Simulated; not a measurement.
What a trial cell of Sc2B relaxes into

Computed with DFT PBE, scalar-relativistic, plane waves, PAW. Cutoff 420 eV, Γ-centred k mesh, Gaussian smearing, no spin polarisation in the final step.

Sc2B was placed on the 2H molybdenite structure type (P6_3/mmc, No. 194), with B in place of Mo, Sc in place of S, at a guessed volume.

```
CELL_PARAMETERS angstrom
2.92979 0.00000 0.00000
-1.46490 2.53727 0.00000
0.00000 0.00000 11.39569
ATOMIC_POSITIONS crystal
Sc 0.33333 0.66667 0.62750
Sc 0.66667 0.33333 0.12750
Sc 0.33333 0.66667 0.87250
Sc 0.66667 0.33333 0.37250
B 0.33333 0.66667 0.25000
B 0.66667 0.33333 0.75000
```

Cell and atoms relax at zero pressure; the relaxation can't lower the symmetry of the start. After a coarse first stage the cell is made exact in the group found at 0.06 Å.

The zero of energy is the elements' standard structures at the same level; no fitted shifts are applied.

Task: Which crystal results?

Result: It keeps P6_3/mmc (No. 194). The result has the 2H molybdenite structure. Conventional cell: a = 3.405 Å, c = 11.401 Å. Around Sc lie 3 B at 2.45 Å; B is coordinated by 6 Sc at 2.45 Å.

```xyz
6
Lattice="3.4046 0.0000 0.0000 -1.7023 2.9484 0.0000 0.0000 0.0000 11.4015" Properties=species:S:1:pos:R:3 pbc="T T T"
Sc    0.0000    1.9656    7.0917
Sc    1.7023    0.9828    1.3910
Sc    0.0000    1.9656   10.0105
Sc    1.7023    0.9828    4.3097
B     0.0000    1.9656    2.8504
B     1.7023    0.9828    8.5511
```

Task: What are its volume, energy, density and gap?

Result: The volume per atom is 19.07 Å³. The density is 2.92 g/cm³ and the energy over the elements is 0.15 eV/atom. The gap on the 12×12×4 mesh is 0 eV (a metal).

The final run used a 12×12×4 mesh on its 6-atom cell and 0.10 eV smearing. For metals, differences of a few meV/atom aren't resolved. A structure relaxed within its symmetry needn't be a true minimum. The steps took of the order of 90 core-seconds in all.

Cost: 3 runs of about 1.4 core-minutes in all, on Intel Xeon Platinum 8488C (Sapphire Rapids) (shared hosts).